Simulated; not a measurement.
Start from `N#COCN` and change one atom or group to get `N#COCF`.

PBE0-D4/def2-TZVP geometries, multiplicity 1. Each molecule was computed in one conformer, which needn't be the lowest.

```json
{"property": "HOMO–LUMO gap (PBE0/def2-TZVPP) / eV", "`N#COCN`": "8.78"}
{"property": "size of the dipole moment (ωB97M-V/def2-TZVPP) / D", "`N#COCN`": "5.09"}
{"property": "size of the dipole moment (PBE/def2-TZVPP) / D", "`N#COCN`": "5.18"}
{"property": "HOMO–LUMO gap (ωB97M-V/def2-TZVPP) / eV", "`N#COCN`": "12.50"}
{"property": "HOMO–LUMO gap (B3LYP/def2-TZVPP) / eV", "`N#COCN`": "8.15"}
{"property": "HOMO energy (PBE0/def2-TZVPP) / eV", "`N#COCN`": "-8.27"}
```

Q: What does the change do to each property? (Estimate.)

A: the program gave:
```json
{"property": "HOMO–LUMO gap (PBE0/def2-TZVPP) / eV", "`N#COCF`": "9.68", "shift": "0.90"}
{"property": "size of the dipole moment (ωB97M-V/def2-TZVPP) / D", "`N#COCF`": "4.24", "shift": "-0.85"}
{"property": "size of the dipole moment (PBE/def2-TZVPP) / D", "`N#COCF`": "4.15", "shift": "-1.03"}
{"property": "HOMO–LUMO gap (ωB97M-V/def2-TZVPP) / eV", "`N#COCF`": "13.74", "shift": "1.24"}
{"property": "HOMO–LUMO gap (B3LYP/def2-TZVPP) / eV", "`N#COCF`": "9.07", "shift": "0.92"}
{"property": "HOMO energy (PBE0/def2-TZVPP) / eV", "`N#COCF`": "-9.10", "shift": "-0.83"}
```

With PBE0 the HOMO falls by 0.83 eV and the LUMO rises by 0.07 eV, so the gap widens by about 0.90 eV. PBE moves the HOMO by -0.85 eV and ωB97M-V by -0.84 eV. Dipoles are sizes alone; their direction can turn.

B3LYP here is the variant with VWN-RPA as its local correlation; programs differ in this.

Positive LUMOs are unbound, so they and the gaps depend on the basis.

Wall-clock times of runs on species here (7 to 9 atoms): PBE0-D4/def2-TZVPP single point (2 runs), 1.8 to 5.5 s each; wB97M-V/def2-TZVPP single point (2 runs), 6 to 17 s each; B97M-V/def2-TZVPP single point, 13 s; PBE0-D4/def2-TZVP relaxation (2 runs), 23 to 50 s each; PBE0-D4/def2-TZVP vibrational analysis, 4.3 min. They ran on 2 threads of AMD EPYC or AMD EPYC 7R13. The hosts were shared, and the program was a development build.
